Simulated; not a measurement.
Isomers of C$_{5}$H$_{7}$F, relaxed with PBE0-D4/def2-TZVP; electronic energies, one conformer each and not always the lowest. Functionals use def2-TZVPP; CBS adds triple-zeta CCSD(T) − MP2 to the MP2 limit of def2-TZVPP and def2-QZVPP.

(1) Order them by energy at frozen-core CCSD(T)/CBS, lowest first. (Best estimate.)
A. `CC1(C)C=C1F`
B. `C#CC(C)(C)F`
C. `FC1C=CCC1`
D. `CC1=C(F)C1C`
E. `C=C=C(F)CC`
F. `FC1=CCCC1`
G. `CC=C=C(C)F`
H. `CC1=C(F)CC1`

(2) How do PBE0-D4, MP2/CBS(def2), HF/CBS(def2), B2PLYP place them (kJ/mol, against `FC1C=CCC1`)? (Best estimate.)

## Answers

(1) C (0.0 kJ/mol), F (6.7 kJ/mol), H (87.0 kJ/mol), B (115.1 kJ/mol), G (122.1 kJ/mol), E (133.2 kJ/mol), D (215.0 kJ/mol), A (224.2 kJ/mol).

(2) The calculation gave: 
```json
{"isomer": "`CC1(C)C=C1F`", "PBE0-D4": "216.9", "MP2/CBS(def2)": "217.9", "HF/CBS(def2)": "239.2", "B2PLYP": "217.8"}
{"isomer": "`CC1=C(F)C1C`", "PBE0-D4": "201.4", "MP2/CBS(def2)": "208.8", "HF/CBS(def2)": "221.7", "B2PLYP": "203.3"}
{"isomer": "`C#CC(C)(C)F`", "PBE0-D4": "140.6", "MP2/CBS(def2)": "110.6", "HF/CBS(def2)": "110.3", "B2PLYP": "109.4"}
{"isomer": "`CC1=C(F)CC1`", "PBE0-D4": "75.5", "MP2/CBS(def2)": "83.9", "HF/CBS(def2)": "91.4", "B2PLYP": "81.6"}
{"isomer": "`CC=C=C(C)F`", "PBE0-D4": "120.8", "MP2/CBS(def2)": "130.6", "HF/CBS(def2)": "114.7", "B2PLYP": "105.5"}
{"isomer": "`FC1=CCCC1`", "PBE0-D4": "-0.2", "MP2/CBS(def2)": "5.9", "HF/CBS(def2)": "7.0", "B2PLYP": "4.7"}
{"isomer": "`C=C=C(F)CC`", "PBE0-D4": "135.3", "MP2/CBS(def2)": "143.3", "HF/CBS(def2)": "127.2", "B2PLYP": "119.2"}
```

Wall times of runs on species here (13 atoms): PBE0-D4/def2-TZVPP single point (8 runs), 1.9 to 7.5 s each; MP2/def2-QZVPP single point (8 runs), 19 to 79 s each; PBE0-D4/def2-TZVP relaxation (8 runs), 15 to 95 s each; PBE0-D4/def2-TZVP vibrational analysis (4 runs), 2 to 7.9 min each; CCSD(T)/def2-TZVPP single point (8 runs), 2.6 to 11 min each. They ran on 4 threads of various AMD EPYC, Arm Neoverse and Intel Xeon processors (where recorded). Some hosts were shared, so the times are rough. The program was a development build.
